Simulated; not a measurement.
Consider the substitution at a C–C bond: `NCCCF` + CH₃NH₂ → `CNCF` + `CCN`.

Program: an electronic-structure code. Geometries: PBE0-D4/def2-TZVP. ΔE: electronic, gas phase. CBS: MP2 limit from def2 TZ/QZ plus the TZ coupled-cluster correction, frozen cores. DFT in def2-TZVPP. Each species was taken in one conformer, which may not be the lowest.

`NCCCF`:

Cartesian coordinates in Å:
```
N -0.407 -1.938 0.560
C -0.563 -0.678 -0.146
C 0.560 0.275 0.222
C 0.467 1.576 -0.533
F 1.487 2.429 -0.146
H -0.484 -1.794 1.560
H -1.137 -2.588 0.300
H -1.531 -0.183 0.037
H -0.520 -0.889 -1.220
H 0.527 0.489 1.297
H 1.521 -0.203 0.018
H -0.481 2.087 -0.337
H 0.562 1.417 -1.612
```

CH₃NH₂:

Z-matrix (Å, degrees):
```
C
N 1 1.453
H 1 1.092 2 109.4
H 1 1.100 2 115.4 3 -121.6
H 1 1.092 2 109.4 3 116.8
H 2 1.012 1 110.6 3 62.6
H 2 1.012 1 110.6 3 -179.3
```

`CNCF`:

```xyz
10

C    -0.410    1.152    0.093
N    -0.520   -0.272    0.337
C     0.399   -1.088   -0.327
F     1.740   -0.852    0.045
H     0.532    1.590    0.445
H    -0.487    1.336   -0.982
H    -1.239    1.669    0.577
H    -0.576   -0.489    1.322
H     0.356   -0.906   -1.404
H     0.205   -2.139   -0.104
```

`CCN`:

```xyz
10

C    -0.839    0.331    0.582
C     0.469   -0.374    0.254
N     0.944   -0.223   -1.111
H    -1.130    0.172    1.624
H    -1.650   -0.038   -0.052
H    -0.753    1.409    0.419
H     0.371   -1.445    0.457
H     1.258   -0.015    0.923
H     1.078    0.757   -1.331
H     0.252   -0.573   -1.764
```

Is it downhill or uphill in electronic energy at CCSD(T)/CBS, and by how much? (Estimate.)

The calculation gave: Downhill: ΔE = -2.5 kcal/mol.

What do these levels give: PBE0-D4, revPBE, CCSD/def2-SVP, CCSD/def2-TZVPP, MP2/def2-QZVPP, HF/CBS(def2)? (An estimate is asked.)

The program gave: PBE0-D4 -3.7, revPBE -4.4, CCSD/def2-SVP -4.6, CCSD/def2-TZVPP -2.6, MP2/def2-QZVPP -2.8, HF/CBS(def2) -2.6 kcal/mol.

What do rigid-rotor, harmonic-oscillator terms from PBE0-D4/def2-TZVP frequencies (298.15 K, 1 bar) make of the CCSD(T)/CBS value? (Best estimate.)

Computed: ΔZPE = 0.0 kcal/mol, ΔH = -2.8 kcal/mol, ΔS = -4 J/(mol·K), ΔG = -2.5 kcal/mol.

Largest T1 diagnostic among the species: 0.011.

From BLYP to BHLYP (50 % exact exchange), in def2-TZVPP and without D4, ΔE moves by +1.5 kcal/mol. Leaving LDA and LC-ωPBE aside and taking each functional with its dispersion term where it has one, the values, not all of them listed here, spread over 1.8 kcal/mol, from BLYP-D4 to PBE-QIDH. LDA lies −0.9 kcal/mol from PBE without D4.

Wall-clock times of runs on species here (7 to 13 atoms): BLYP-D4/def2-TZVPP single point (4 runs), 0.9 to 1.8 s each; PBE0-D4/def2-TZVPP single point (4 runs), 1.1 to 2.5 s each; CCSD(T)/def2-SVP single point (4 runs), 0.6 to 3.7 s each; PBE0-D4/def2-TZVP relaxation (4 runs), 4.4 to 18 s each; CCSD(T)/def2-TZVPP single point (4 runs), 7 to 91 s each; PBE0-D4/def2-TZVP vibrational analysis (4 runs), 25 s to 1.8 min each. They ran on 2 to 4 threads of AMD EPYC 7B13 or Intel Xeon Platinum 8581C (where recorded). Some hosts were shared, and the program was a development build.
